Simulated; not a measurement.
Input file for the program: R-PBE0/def2-TZVPPD on C2H6 (SMILES CC) with ghost functions, monomers drawn apart or pushed together. Files ending in .json are basis or fitting sets from the Basis Set Exchange.

Input:
```yaml
crystal:
  periodic: [false, false, false]
  atoms:
    - {symbol: C, position_ang: [-0.56530805, 0.35204306, 4.52798774]}
    - {symbol: C, position_ang: [0.84962089, -0.21892082, 4.51017183]}
    - {symbol: H, position_ang: [-0.94010063, 0.45710715, 5.54813592]}
    - {symbol: H, position_ang: [-1.25464963, -0.29463133, 3.98291684]}
    - {symbol: H, position_ang: [-0.60136537, 1.34031793, 4.06383590]}
    - {symbol: H, position_ang: [1.55127660, 0.43716269, 5.02959690]}
    - {symbol: H, position_ang: [1.20666721, -0.35486232, 3.48823301]}
    - {symbol: H, position_ang: [0.88666170, -1.19461450, 4.99860888]}
basis:
  gaussian:
    orbitals: def2-TZVPPD.json
    ghost_atoms:
      - {symbol: C, position_ang: [-0.52350377, 0.49054430, 0.50435920]}
      - {symbol: F, position_ang: [-0.42282159, -0.84566918, 0.87486186]}
      - {symbol: H, position_ang: [0.28095911, 1.04886373, 0.98411384]}
      - {symbol: H, position_ang: [-0.43575134, 0.55976037, -0.58044856]}
      - {symbol: H, position_ang: [-1.49080586, 0.87315133, 0.83072976]}
hamiltonian:
  xc: {name: PBE0}
scf: {lower_state_search: off}
```

The log:

```
WARN dft: RAYON_NUM_THREADS=1 ignored (pool sized by the plan → 1); use --threads N
Functional definition: PBE0
these checks for a lower state are left out or cut short: stability, starts, cluster_reference, orbital_swaps, neighbouring_geometries, increment
integrals: 0.19 GiB planned
1206 factors; their error is unknown
mean field: 1.84 GiB planned
mean field evaluation 1: about -2163.5184 eV, gradient 5.4e1 eV
mean field evaluation 2: about -2160.9244 eV, gradient 6.0e1 eV
mean field evaluation 4: about -2170.1865 eV, gradient 5.9e-1 eV
mean field evaluation 8: about -2170.1653 eV, gradient 6.1e-3 eV
mean field -2170.16527227 eV, -79.7521027651 hartree, gradient 9.4e-7 eV, S^2 0.000000; 0 other end points of the search recorded, 0 dependent functions left out
reference -2170.16530144 eV, -79.7521038372 hartree; 9, 9 occupied and 295, 295 virtual orbitals, 1206 factors
Total energy: -2170.16530144 eV, -79.7521038372 hartree
Checks for a lower state left out: stability, starts, cluster_reference, orbital_swaps, neighbouring_geometries, increment
```

Self-consistency was reached.

Cost: roughly 5 core-seconds.
